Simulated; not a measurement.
The same path of C3H2F (6 atoms, charge -1, multiplicity 1) was run twice with different band settings.

Method: RKS PBE-D4/6-31G* in the program.

Relaxed end points:

```xyz
6
Properties=species:S:1:pos:R:3
C -0.532 0.916 -0.044
C 0.060 -0.292 0.015
C 0.326 -1.583 0.086
F 1.717 -1.963 0.084
H -0.803 1.408 -0.996
H -0.768 1.513 0.856
```

```xyz
6
Properties=species:S:1:pos:R:3
C -0.566 0.895 -0.042
C 0.232 -0.188 0.008
C 1.254 -1.022 0.041
F 0.944 -2.429 0.119
H -0.946 1.319 -0.989
H -0.918 1.425 0.862
```

Common settings: spring 5.0 eV/Å²; optimiser quadratic models (default); start path through a guess of the saddle point; force threshold 0.05 eV/Å; iteration limit 60; end points relaxed.

| run | movable images | climbing image |
| --- | --- | --- |
| 1 | 9 | yes |
| 2 | 3 | no |

Q: What does each run give, and how far can it be trusted?

A: Run 1: converged after 19 iterations, highest image 1.030 eV above the first end. A vibrational analysis at the climbing image gives one clearly imaginary mode, 545i cm⁻¹: a first-order saddle point.
Run 2: converged after 13 iterations, highest image 0.921 eV above the first end. No image climbed, so the highest image needn't sit at the top of the path. So few images can step over the top or miss a turn of the path.
Limits of this set-up: an anion without diffuse functions, the dipole of an ion depends on the origin.

Wall time of the runs: PBE-D4/6-31G* relaxation (2 runs, 6 atoms), 10 to 18 s each; PBE-D4/6-31G* vibrational analysis, 23 s; PBE-D4/6-31G* path search (2 runs, 6 atoms), 43 s to 2.9 min each. They ran on one thread of Arm Neoverse V2. Each time covers all that its run computed. The hosts were shared with other jobs. The program was a development build.
